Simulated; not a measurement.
Input (CCSD(T,core; 1s of Na to Cl frozen)/cc-pwCVTZ):

Input:
```yaml
crystal:
  periodic: [false, false, false]
  atoms:
    - {symbol: Si, position_ang: [0.00120404, 0.00180886, 1.38646730]}
    - {symbol: Si, position_ang: [-0.00120404, -0.00180886, -1.38646730]}
    - {symbol: H, position_ang: [0.00036886, 1.45904824, 1.58578438]}
    - {symbol: H, position_ang: [-1.25989583, -0.72729025, 1.58973123]}
    - {symbol: H, position_ang: [1.26366332, -0.72554387, 1.58753743]}
    - {symbol: H, position_ang: [-0.02742193, -1.45881578, -1.58576119]}
    - {symbol: H, position_ang: [-1.24993550, 0.74885627, -1.58757977]}
    - {symbol: H, position_ang: [1.27322108, 0.70374539, -1.58971209]}
basis:
  gaussian:
    orbitals: cc-pwCVTZ.json
total_charge: 1
magnetization: {spin_polarized: true, initial_magnetization: 1}
correlation: {method: ccsd_t, frozen_orbitals: {H: 0, Si: 1}}
```

From its output:

```
integrals: 1.38 GiB planned
1135 factors; integrals over basis functions are off by at most 9.6e-4 eV
mean field: 0.70 GiB planned
mean field evaluation 1: about -15810.1631 eV, gradient 1.0e1 eV
mean field evaluation 2: about -15810.1635 eV, gradient 1.0e1 eV
mean field evaluation 4: about -15811.5025 eV, gradient 7.2e-1 eV
mean field evaluation 8: about -15811.5131 eV, gradient 1.8e-3 eV
mean field evaluation 16: about -15811.5131 eV, gradient 3.3e-6 eV
mean field -15811.51309845 eV, -581.0623889395 hartree, gradient 3.3e-6 eV, S^2 0.755776; 0 other end points of the search recorded, 0 dependent functions left out
2 core orbitals not correlated
reference -15811.51309845 eV, -581.0623889395 hartree; 15, 14 occupied and 185, 186 virtual orbitals, 1135 factors
Unfinished report: …
Error: with its amplitudes the run needs 2.77 GiB of memory by its plan, which may be too low or too high, and 2.13 GiB are given
```

The unrestricted Hartree–Fock reference of the disilane cation converged, but the run stopped before the coupled-cluster step because it was given less memory than it planned to use. That is a limit of the job's memory allowance, not a failure of CCSD(T) or of the molecule; no correlation energy was obtained.
